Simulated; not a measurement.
Nudged elastic band run: C3H6N, charge +1

Input file:

```yaml
crystal:
  periodic: [false, false, false]
  atoms:
    - { symbol: C, position_ang: [-0.926494, 1.384526, -1.062312] }
    - { symbol: C, position_ang: [-0.254098, 0.731218, -0.025306] }
    - { symbol: "N", position_ang: [0.066205, -0.540675, -0.265673] }
    - { symbol: C, position_ang: [0.735103, -1.287404, 0.69989] }
    - { symbol: H, position_ang: [-1.144791, 0.82617, -1.991033] }
    - { symbol: H, position_ang: [-1.243665, 2.439451, -0.975137] }
    - { symbol: H, position_ang: [-0.011493, 1.249022, 0.92762] }
    - { symbol: H, position_ang: [0.156917, -2.246226, 0.831573] }
    - { symbol: H, position_ang: [0.99246, -0.805909, 1.666972] }
    - { symbol: H, position_ang: [1.629855, -1.750173, 0.193407] }
total_charge: 1
basis:
  gaussian: { orbitals: def2-SVP }
hamiltonian:
  xc: pbe
neb:
  order_check: false
  images: 9
  f_tol: 0.03
  max_iterations: 60
  final_atoms:
    - { symbol: C, position_ang: [-0.46971181, 1.2407263, -0.8576296] }
    - { symbol: C, position_ang: [-0.6370311, 0.79165629, 0.4604856] }
    - { symbol: "N", position_ang: [-0.3359271, -0.44298207, 0.84274801] }
    - { symbol: C, position_ang: [0.69274745, -1.22138565, 0.32812549] }
    - { symbol: H, position_ang: [0.01748232, 0.62129423, -1.63091674] }
    - { symbol: H, position_ang: [-0.98388778, 2.15938023, -1.19250478] }
    - { symbol: H, position_ang: [-1.2608777, 1.37857616, 1.16375984] }
    - { symbol: H, position_ang: [1.3338425, -1.469708, 1.22738597] }
    - { symbol: H, position_ang: [1.34234908, -0.80456378, -0.47355437] }
    - { symbol: H, position_ang: [0.30101313, -2.25299372, 0.13210157] }
  initial_path:
    images:
      - { positions_ang: [[-0.926494, 1.384526, -1.062312], [-0.254098, 0.731218, -0.025306], [0.066205, -0.540675, -0.265673], [0.735103, -1.287404, 0.69989], [-1.144791, 0.82617, -1.991033], [-1.243665, 2.439451, -0.975137], [-0.011493, 1.249022, 0.92762], [0.156917, -2.246226, 0.831573], [0.99246, -0.805909, 1.666972], [1.629855, -1.750173, 0.193407]] }
      - { positions_ang: [[-0.93685898, 1.33842185, -1.0060043], [-0.15541297, 0.77608716, -0.05623995], [0.20739337, -0.48156114, -0.27071856], [0.69556423, -1.27906626, 0.67754022], [-1.20673362, 0.72820412, -1.8544691], [-1.29263058, 2.37293555, -0.92802603], [0.13907363, 1.35072926, 0.81543979], [0.17472679, -2.22488294, 0.66533162], [0.7659684, -0.85452065, 1.61934226], [1.60890874, -1.72634697, 0.33780507]] }
      - { positions_ang: [[-0.94722396, 1.29231771, -0.94969661], [-0.05672794, 0.82095633, -0.0871739], [0.34858174, -0.42244728, -0.27576411], [0.65602546, -1.27072851, 0.65519044], [-1.26867623, 0.63023824, -1.71790521], [-1.34159616, 2.30642011, -0.88091506], [0.28964026, 1.45243652, 0.70325958], [0.19253658, -2.20353987, 0.49909023], [0.5394768, -0.9031323, 1.57171251], [1.58796247, -1.70252094, 0.48220313]] }
      - { positions_ang: [[-0.95758894, 1.24621356, -0.89338891], [0.04195709, 0.86582549, -0.11810786], [0.48977011, -0.36333342, -0.28080967], [0.61648668, -1.26239077, 0.63284066], [-1.33061885, 0.53227237, -1.58134131], [-1.39056175, 2.23990466, -0.83380409], [0.44020689, 1.55414377, 0.59107936], [0.21034636, -2.18219681, 0.33284885], [0.3129852, -0.95174395, 1.52408277], [1.56701621, -1.67869491, 0.6266012]] }
      - { positions_ang: [[-0.96795392, 1.20010941, -0.83708122], [0.14064212, 0.91069466, -0.14904181], [0.63095847, -0.30421957, -0.28585523], [0.57694791, -1.25405303, 0.61049088], [-1.39256146, 0.43430649, -1.44477741], [-1.43952733, 2.17338922, -0.78669313], [0.59077352, 1.65585103, 0.47889915], [0.22815615, -2.16085374, 0.16660747], [0.0864936, -1.0003556, 1.47645302], [1.54606994, -1.65486888, 0.77099927]] }
      - { positions_ang: [[-0.9783189, 1.15400526, -0.78077352], [0.23932714, 0.95556382, -0.17997576], [0.77214684, -0.24510571, -0.29090079], [0.53740914, -1.24571528, 0.5881411], [-1.45450408, 0.33634061, -1.30821351], [-1.48849291, 2.10687377, -0.73958216], [0.74134015, 1.75755829, 0.36671894], [0.24596594, -2.13951068, 0.00036608], [-0.139998, -1.04896725, 1.42882328], [1.52512368, -1.63104285, 0.91539733]] }
      - { positions_ang: [[-0.87659748, 1.17134947, -0.79614474], [0.0640555, 0.92278232, -0.05188349], [0.55053205, -0.28468098, -0.06417103], [0.5684768, -1.24084936, 0.53613798], [-1.1601068, 0.39333134, -1.37275416], [-1.38757189, 2.11737507, -0.83016668], [0.34089658, 1.68176186, 0.52612712], [0.46354125, -2.00555014, 0.24577006], [0.15647142, -1.00008655, 1.04834775], [1.28030157, -1.75543302, 0.75873818]] }
      - { positions_ang: [[-0.77487606, 1.18869368, -0.81151595], [-0.11121615, 0.89000081, 0.07620879], [0.32891727, -0.32425625, 0.16255873], [0.59954446, -1.23598343, 0.48413486], [-0.86570952, 0.45032206, -1.4372948], [-1.28665086, 2.12787636, -0.92075121], [-0.05954699, 1.60596544, 0.6855353], [0.68111657, -1.87158961, 0.49117404], [0.45294083, -0.95120586, 0.66787222], [1.03547946, -1.8798232, 0.60207903]] }
      - { positions_ang: [[-0.67315465, 1.20603789, -0.82688717], [-0.2864878, 0.8572193, 0.20430106], [0.10730248, -0.36383152, 0.38928849], [0.63061213, -1.2311175, 0.43213173], [-0.57131224, 0.50731278, -1.50183545], [-1.18572983, 2.13837765, -1.01133573], [-0.45999056, 1.53016901, 0.84494348], [0.89869188, -1.73762907, 0.73657801], [0.74941025, -0.90232517, 0.28739669], [0.79065735, -2.00421337, 0.44541987]] }
      - { positions_ang: [[-0.57143323, 1.2233821, -0.84225838], [-0.46175945, 0.8244378, 0.33239333], [-0.11431231, -0.40340679, 0.61601825], [0.66167979, -1.22625158, 0.38012861], [-0.27691496, 0.5643035, -1.56637609], [-1.08480881, 2.14887894, -1.10192026], [-0.86043413, 1.45437259, 1.00435166], [1.11626719, -1.60366854, 0.98198199], [1.04587967, -0.85344448, -0.09307884], [0.54583524, -2.12860354, 0.28876072]] }
      - { positions_ang: [[-0.46971181, 1.2407263, -0.8576296], [-0.6370311, 0.79165629, 0.4604856], [-0.3359271, -0.44298207, 0.84274801], [0.69274745, -1.22138565, 0.32812549], [0.01748232, 0.62129423, -1.63091674], [-0.98388778, 2.15938023, -1.19250478], [-1.2608777, 1.37857616, 1.16375984], [1.3338425, -1.469708, 1.22738597], [1.34234908, -0.80456378, -0.47355437], [0.30101313, -2.25299372, 0.13210157]] }
```

Run as:

```bash
$ dft run input.yaml --threads 1 --pin off --max-ram 2048MiB --backend cpu --events-out ev --progress --plain --runs-dir out
```

Output, in part (warnings, iteration lines):

```
NEB end point (image 0): max|allowed force component| = 5.002e-3 eV/Å (the criterion of neb.relax_end_points is 1.000e-2)
NEB end point (image 10): max|allowed force component| = 5.415e-3 eV/Å (the criterion of neb.relax_end_points is 1.000e-2)
NEB iter   1: max|band force component| = 2.755e2 eV/Å  barrier→ = 101.9503 eV  barrier← = 101.6254 eV  Δτ_max = 0.2000 Å  (670 SCF iters)
NEB iter   2: max|band force component| = 7.807e1 eV/Å  barrier→ = 61.3592 eV  barrier← = 61.0343 eV  Δτ_max = 0.2000 Å  (332 SCF iters)
NEB iter   3: max|band force component| = 5.391e1 eV/Å  barrier→ = 33.3686 eV  barrier← = 33.0436 eV  Δτ_max = 0.2000 Å  (309 SCF iters)
NEB iter   4: max|band force component| = 2.924e1 eV/Å  barrier→ = 20.2339 eV  barrier← = 19.9090 eV  Δτ_max = 0.1969 Å  (331 SCF iters)
NEB iter   5: max|band force component| = 1.672e1 eV/Å  barrier→ = 12.7359 eV  barrier← = 12.4110 eV  Δτ_max = 0.1974 Å  (309 SCF iters)
NEB iter   6: max|band force component| = 1.387e1 eV/Å  barrier→ = 10.0461 eV  barrier← = 9.7211 eV  Δτ_max = 0.0996 Å  (317 SCF iters)
NEB iter   7: max|band force component| = 1.126e1 eV/Å  barrier→ = 7.9168 eV  barrier← = 7.5918 eV  Δτ_max = 0.1012 Å  (286 SCF iters)
NEB iter   8: max|band force component| = 7.822e0 eV/Å  barrier→ = 6.2663 eV  barrier← = 5.9414 eV  Δτ_max = 0.2000 Å  (289 SCF iters)
NEB iter   9: max|band force component| = 4.352e0 eV/Å  barrier→ = 3.8949 eV  barrier← = 3.5699 eV  Δτ_max = 0.2000 Å  (299 SCF iters)
NEB iter  10: max|band force component| = 3.263e0 eV/Å  barrier→ = 2.5395 eV  barrier← = 2.2146 eV  Δτ_max = 0.2000 Å  (310 SCF iters)
NEB iter  11: max|band force component| = 2.152e0 eV/Å  barrier→ = 1.7289 eV  barrier← = 1.4040 eV  Δτ_max = 0.1965 Å  (304 SCF iters)
NEB iter  12: max|band force component| = 1.668e0 eV/Å  barrier→ = 1.1819 eV  barrier← = 0.8570 eV  Δτ_max = 0.2000 Å  (281 SCF iters)
NEB iter  13: max|band force component| = 1.670e0 eV/Å  barrier→ = 0.7699 eV  barrier← = 0.4450 eV  Δτ_max = 0.2000 Å  (289 SCF iters)
NEB iter  14: max|band force component| = 1.991e0 eV/Å  barrier→ = 0.6217 eV  barrier← = 0.2968 eV  Δτ_max = 0.1989 Å  (291 SCF iters)
NEB iter  15: max|band force component| = 2.146e0 eV/Å  barrier→ = 0.6188 eV  barrier← = 0.2939 eV  Δτ_max = 0.2000 Å  (301 SCF iters)
NEB iter  16: max|band force component| = 1.296e0 eV/Å  barrier→ = 0.5405 eV  barrier← = 0.2155 eV  Δτ_max = 0.1834 Å  (299 SCF iters)
NEB iter  17: max|band force component| = 9.935e-1 eV/Å  barrier→ = 0.5431 eV  barrier← = 0.2181 eV  Δτ_max = 0.1905 Å  (284 SCF iters)
NEB iter  18: max|band force component| = 9.999e-1 eV/Å  barrier→ = 0.5759 eV  barrier← = 0.2510 eV  Δτ_max = 0.2000 Å  (278 SCF iters)
NEB iter  19: max|band force component| = 1.088e0 eV/Å  barrier→ = 0.6141 eV  barrier← = 0.2892 eV  Δτ_max = 0.0989 Å  (284 SCF iters)
NEB iter  20: max|band force component| = 9.588e-1 eV/Å  barrier→ = 0.5376 eV  barrier← = 0.2127 eV  Δτ_max = 0.0966 Å  (285 SCF iters)
NEB iter  21: max|band force component| = 9.224e-1 eV/Å  barrier→ = 0.5136 eV  barrier← = 0.1887 eV  Δτ_max = 0.1959 Å  (279 SCF iters)
NEB iter  22: max|band force component| = 1.013e0 eV/Å  barrier→ = 0.5041 eV  barrier← = 0.1792 eV  Δτ_max = 0.2000 Å  (289 SCF iters)
NEB iter  23: max|band force component| = 1.338e0 eV/Å  barrier→ = 0.5159 eV  barrier← = 0.1909 eV  Δτ_max = 0.0999 Å  (293 SCF iters)
NEB iter  24: max|band force component| = 1.074e0 eV/Å  barrier→ = 0.5457 eV  barrier← = 0.2208 eV  Δτ_max = 0.1007 Å  (281 SCF iters)
NEB iter  25: max|band force component| = 1.108e0 eV/Å  barrier→ = 0.5781 eV  barrier← = 0.2531 eV  Δτ_max = 0.1008 Å  (286 SCF iters)
NEB iter  26: max|band force component| = 1.953e0 eV/Å  barrier→ = 0.5578 eV  barrier← = 0.2329 eV  Δτ_max = 0.0503 Å  (282 SCF iters)
NEB iter  27: max|band force component| = 8.390e-1 eV/Å  barrier→ = 0.5507 eV  barrier← = 0.2258 eV  Δτ_max = 0.0503 Å  (281 SCF iters)
NEB iter  28: max|band force component| = 8.605e-1 eV/Å  barrier→ = 0.5273 eV  barrier← = 0.2024 eV  Δτ_max = 0.1007 Å  (281 SCF iters)
NEB iter  29: max|band force component| = 8.012e-1 eV/Å  barrier→ = 0.5028 eV  barrier← = 0.1778 eV  Δτ_max = 0.1005 Å  (285 SCF iters)
NEB iter  30: max|band force component| = 6.327e-1 eV/Å  barrier→ = 0.5107 eV  barrier← = 0.1858 eV  Δτ_max = 0.1007 Å  (275 SCF iters)
NEB iter  31: max|band force component| = 6.223e-1 eV/Å  barrier→ = 0.5263 eV  barrier← = 0.2013 eV  Δτ_max = 0.0500 Å  (272 SCF iters)
NEB iter  32: max|band force component| = 4.134e-1 eV/Å  barrier→ = 0.5249 eV  barrier← = 0.2000 eV  CI = image 8  Δτ_max = 0.0503 Å  (275 SCF iters)
NEB iter  33: max|band force component| = 3.228e-1 eV/Å  barrier→ = 0.5132 eV  barrier← = 0.1882 eV  CI = image 8  Δτ_max = 0.0503 Å  (274 SCF iters)
NEB iter  34: max|band force component| = 1.984e-1 eV/Å  barrier→ = 0.4996 eV  barrier← = 0.1747 eV  CI = image 8  Δτ_max = 0.0502 Å  (273 SCF iters)
NEB iter  35: max|band force component| = 2.077e-1 eV/Å  barrier→ = 0.4895 eV  barrier← = 0.1645 eV  CI = image 8  Δτ_max = 0.0502 Å  (275 SCF iters)
NEB iter  36: max|band force component| = 1.512e-1 eV/Å  barrier→ = 0.4844 eV  barrier← = 0.1595 eV  CI = image 8  Δτ_max = 0.0501 Å  (274 SCF iters)
NEB iter  37: max|band force component| = 1.675e-1 eV/Å  barrier→ = 0.4788 eV  barrier← = 0.1538 eV  CI = image 8  Δτ_max = 0.0250 Å  (277 SCF iters)
NEB iter  38: max|band force component| = 1.476e-1 eV/Å  barrier→ = 0.4795 eV  barrier← = 0.1546 eV  CI = image 8  Δτ_max = 0.0250 Å  (280 SCF iters)
NEB iter  39: max|band force component| = 1.504e-1 eV/Å  barrier→ = 0.4813 eV  barrier← = 0.1563 eV  CI = image 8  Δτ_max = 0.0250 Å  (278 SCF iters)
NEB iter  40: max|band force component| = 1.687e-1 eV/Å  barrier→ = 0.4814 eV  barrier← = 0.1565 eV  CI = image 8  Δτ_max = 0.0501 Å  (280 SCF iters)
NEB iter  41: max|band force component| = 1.905e-1 eV/Å  barrier→ = 0.4819 eV  barrier← = 0.1570 eV  CI = image 8  Δτ_max = 0.0501 Å  (279 SCF iters)
NEB iter  42: max|band force component| = 2.216e-1 eV/Å  barrier→ = 0.4819 eV  barrier← = 0.1570 eV  CI = image 8  Δτ_max = 0.0502 Å  (277 SCF iters)
NEB iter  43: max|band force component| = 3.390e-1 eV/Å  barrier→ = 0.4818 eV  barrier← = 0.1569 eV  CI = image 8  Δτ_max = 0.0502 Å  (280 SCF iters)
NEB iter  44: max|band force component| = 5.308e-1 eV/Å  barrier→ = 0.4818 eV  barrier← = 0.1569 eV  CI = image 8  Δτ_max = 0.1006 Å  (267 SCF iters)
NEB iter  45: max|band force component| = 7.751e-1 eV/Å  barrier→ = 0.4818 eV  barrier← = 0.1569 eV  CI = image 8  Δτ_max = 0.1008 Å  (271 SCF iters)
NEB iter  46: max|band force component| = 7.634e-1 eV/Å  barrier→ = 0.4818 eV  barrier← = 0.1569 eV  CI = image 8  Δτ_max = 0.1003 Å  (276 SCF iters)
NEB iter  47: max|band force component| = 4.884e-1 eV/Å  barrier→ = 0.4818 eV  barrier← = 0.1569 eV  CI = image 8  Δτ_max = 0.0999 Å  (263 SCF iters)
NEB iter  48: max|band force component| = 4.028e-1 eV/Å  barrier→ = 0.4818 eV  barrier← = 0.1569 eV  CI = image 8  Δτ_max = 0.0999 Å  (262 SCF iters)
NEB iter  49: max|band force component| = 5.417e-1 eV/Å  barrier→ = 0.4818 eV  barrier← = 0.1569 eV  CI = image 8  Δτ_max = 0.1002 Å  (259 SCF iters)
NEB iter  50: max|band force component| = 4.967e-1 eV/Å  barrier→ = 0.4818 eV  barrier← = 0.1569 eV  CI = image 8  Δτ_max = 0.1002 Å  (258 SCF iters)
NEB iter  51: max|band force component| = 3.689e-1 eV/Å  barrier→ = 0.4818 eV  barrier← = 0.1569 eV  CI = image 8  Δτ_max = 0.1001 Å  (260 SCF iters)
NEB iter  52: max|band force component| = 2.956e-1 eV/Å  barrier→ = 0.4818 eV  barrier← = 0.1569 eV  CI = image 8  Δτ_max = 0.0965 Å  (259 SCF iters)
NEB iter  53: max|band force component| = 2.117e-1 eV/Å  barrier→ = 0.4818 eV  barrier← = 0.1569 eV  CI = image 8  Δτ_max = 0.1003 Å  (257 SCF iters)
NEB iter  54: max|band force component| = 1.212e-1 eV/Å  barrier→ = 0.4818 eV  barrier← = 0.1569 eV  CI = image 8  Δτ_max = 0.0998 Å  (256 SCF iters)
NEB iter  55: max|band force component| = 1.678e-1 eV/Å  barrier→ = 0.4818 eV  barrier← = 0.1569 eV  CI = image 8  Δτ_max = 0.0500 Å  (260 SCF iters)
NEB iter  56: max|band force component| = 1.065e-1 eV/Å  barrier→ = 0.4818 eV  barrier← = 0.1569 eV  CI = image 8  Δτ_max = 0.0502 Å  (258 SCF iters)
NEB iter  57: max|band force component| = 9.214e-2 eV/Å  barrier→ = 0.4818 eV  barrier← = 0.1569 eV  CI = image 8  Δτ_max = 0.0501 Å  (259 SCF iters)
NEB iter  58: max|band force component| = 2.657e-1 eV/Å  barrier→ = 0.4818 eV  barrier← = 0.1569 eV  CI = image 8  Δτ_max = 0.0250 Å  (264 SCF iters)
NEB iter  59: max|band force component| = 2.926e-1 eV/Å  barrier→ = 0.4818 eV  barrier← = 0.1569 eV  CI = image 8  Δτ_max = 0.0500 Å  (258 SCF iters)
NEB iter  60: max|band force component| = 2.197e-1 eV/Å  barrier→ = 0.4818 eV  barrier← = 0.1569 eV  CI = image 8  Δτ_max = 0.1008 Å  (261 SCF iters)
Error: NEB band did not converge after 60 iterations: max|band force component| = 2.20e-1 eV/Å (threshold 3.0e-2); raise `neb.max_iterations` in a new run, which can start from the last band evaluated (`neb.initial_path`, with `crystal.atoms` and `neb.final_atoms` set to its first and last images), …
```

The run ended unconverged. The band didn't meet its force threshold, so its energies are provisional: the largest band force was still 0.22 eV/Å, and over the last iterations the top stayed at 0.48 eV. Inner images lie below an end point, which means an intermediate or an end that isn't the lowest structure nearby. Limits of this set-up: the dipole of an ion depends on the origin.

Final band (atoms are numbered from 1 in the order of the input):

```csv
image,path coordinate (Å),energy (kJ/mol),dihedral H7–C2–N3–C4 (°)
0,0.00,0.0,0
1,1.46,13.9,-1
2,2.91,0.0,0
3,4.37,20.5,-14
4,5.82,-77.8,-1
5,7.27,-70.5,-5
6,8.67,-78.6,0
7,10.08,-83.7,3
8,11.48,46.5,159
9,12.84,31.5,161
10,14.21,31.4,-162
```

Time of the run: 12 min on 1 thread of Intel(R) Xeon(R) Platinum 8488C (Sapphire Rapids) (shared host), peak memory 0.17 GiB.
